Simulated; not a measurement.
Frontier orbitals of C3H8O2 (`COCCO`).

```tsv
atom	x (Å)	y (Å)	z (Å)
C1	1.178	-1.187	0.463
O2	0.524	-0.066	1.000
C3	-0.791	0.113	0.516
C4	-0.794	0.771	-0.847
O5	-0.098	1.993	-0.819
H6	2.158	-1.246	0.938
H7	0.623	-2.109	0.679
H8	1.320	-1.113	-0.622
H9	-1.287	0.769	1.236
H10	-1.329	-0.845	0.486
H11	-0.368	0.093	-1.602
H12	-1.824	0.983	-1.146
H13	0.689	1.844	-0.283
```

The species carries charge 0 and has multiplicity 1. Geometry: relaxed with PBE0-D4/def2-TZVP. It is one conformer, not always the lowest. Basis def2-TZVPP, the Gaussian-basis code of the program.

| functional | HOMO (eV) | LUMO (eV) | gap (eV) |
| --- | --- | --- | --- |
| PBE | -5.87 | 0.30 | 6.17 |
| revPBE | -5.81 | 0.41 | 6.22 |
| BLYP | -5.80 | 0.30 | 6.10 |
| PBE0 | -7.46 | 1.16 | 8.62 |
| CAM-B3LYP | -8.94 | 1.95 | 10.89 |
| ωB97X-V | -9.93 | 3.07 | 13.00 |
| ωB97M-V | -9.88 | 2.66 | 12.54 |

Against PBE, PBE0 changes HOMO and LUMO by −1.59 and +0.86 eV, ωB97M-V by −4.01 and +2.36 eV. A gap of 6.17 eV thus becomes 12.54 eV for the same molecule, so an orbital gap means little without its functional. A positive LUMO is unbound and depends on the basis.

Wall-clock times of runs on this molecule (13 atoms): PBE0-D4/def2-TZVPP single point, 1 s; B97M-V/def2-TZVPP single point, 2.6 s; wB97M-V/def2-TZVPP single point, 3.4 s; PBE0-D4/def2-TZVP vibrational analysis, 60 s. They ran on 4 threads of AMD EPYC 9R45. The hosts were shared, so the times are rough. The program was a development build.
